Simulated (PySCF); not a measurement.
ethanol (C2H6O), SMILES CCO. Atoms are numbered in the order given.

```xyz
9

C     -1.1896     0.1538     0.2659
C      0.0602    -0.4255    -0.3602
O      1.2294     0.2888    -0.0146
H     -2.0776    -0.3927    -0.0623
H     -1.3064     1.2037    -0.0104
H     -1.1476     0.0905     1.3578
H      0.1594    -1.4875    -0.0950
H     -0.0027    -0.3719    -1.4496
H      1.3156     0.2782     0.9420
```

Coordinates come from a PBE0-D3(BJ)/def2-TZVP optimisation. The values are those of a single conformer.

Computed with CAM-B3LYP/def2-TZVPD (PySCF).

Mulliken values depend strongly on the basis, most of all with diffuse functions as here. ESP charges are fitted to the potential on shells at 1.4 to 2.0 van der Waals radii. Atomic charges (e):

| atom | IAO | ESP fit | Mulliken | meta-Löwdin |
|---|---|---|---|---|
| C1 | -0.43 | -0.51 | -0.94 | -0.34 |
| C2 | (withheld) | 0.39 | -0.22 | 0.03 |
| O3 | -0.58 | -0.68 | -0.51 | -0.54 |
| H4 | 0.14 | 0.11 | 0.30 | 0.11 |
| H5 | 0.15 | 0.14 | 0.26 | 0.11 |
| H6 | 0.13 | 0.13 | 0.31 | 0.10 |
| H7 | (withheld) | -0.03 | 0.25 | 0.09 |
| H8 | (withheld) | 0.04 | 0.27 | 0.11 |
| H9 | (withheld) | 0.40 | 0.28 | 0.33 |

Some entries are withheld; supply them. (Estimate from the structure and the level; the computed values follow.)


- C2, IAO: -0.03
- H7, IAO: 0.12
- H8, IAO: 0.15
- H9, IAO: 0.35
